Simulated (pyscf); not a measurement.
AsH₂• + H₂ + GeH₂ [singlet] → AsH₃ + GeH₃•, a three-body step in which H₂ is split between As and Ge (doublet surface; H–H broken, As–H, Ge–H formed). PySCF, gas phase, ωB97X-D3(BJ)/def2-SVP geometries. Energies in eV from the separated reactants.

Small-basis levels: PySCF, no dispersion term, spherical d functions. AM1 to PM7: differences of heats of formation from MOPAC, which are fitted to 298 K values and so differ in kind from electronic energies by zero-point and thermal terms. GFN2-xTB: tblite. Open shells are spin-unrestricted. 

```csv
level,barrier,reaction energy
HF/3-21G,0.86,-1.12
HF/6-31G*+LANL2DZ,___,-1.09
MP2/6-31G*+LANL2DZ,0.58,-1.21
SVWN5/6-31G*+LANL2DZ,-1.11,-1.79
BP86/6-31G*+LANL2DZ,-0.36,-1.42
PBE/6-31G*+LANL2DZ,-0.50,-1.51
B3LYP/LANL2DZ,-0.05,-1.34
B3LYP/6-31G*+LANL2DZ,0.00,-1.31
B3LYP/6-311+G**+LANL2DZ,-0.15,-1.48
PBE/def2-SVP,-0.69,-1.63
GFN2-xTB,-0.05,-0.77
PM6,0.45,-1.07
ωB97M-D3(BJ)/def2-TZVP,___,-1.42
```

Task: Complete the blanks.

Result: 
- HF/6-31G*+LANL2DZ, barrier: 0.93
- ωB97M-D3(BJ)/def2-TZVP, barrier: -0.10

Against the last row the barrier runs from -1.01 (SVWN5/6-31G*+LANL2DZ) to +1.02 eV (HF/6-31G*+LANL2DZ). ωB97M-D3(BJ)/def2-TZVP has limits of its own. On the reactant side the descent ends in a bound adduct, 0.39 eV under the separated species and 0.19 eV under the saddle at ωB97X-D3(BJ)/def2-TZVP. At ωB97M-D3(BJ) the saddle lies under the separated reactants, which points to a path from their complex (located at ωB97X-D3(BJ) alone). At ωB97X-D3(BJ)/def2-TZVP the barrier from the zero used here is -0.21 eV. This is the saddle that the search found; another between the same sides may lie lower. In the def2 sets elements up to Kr have no core potential.
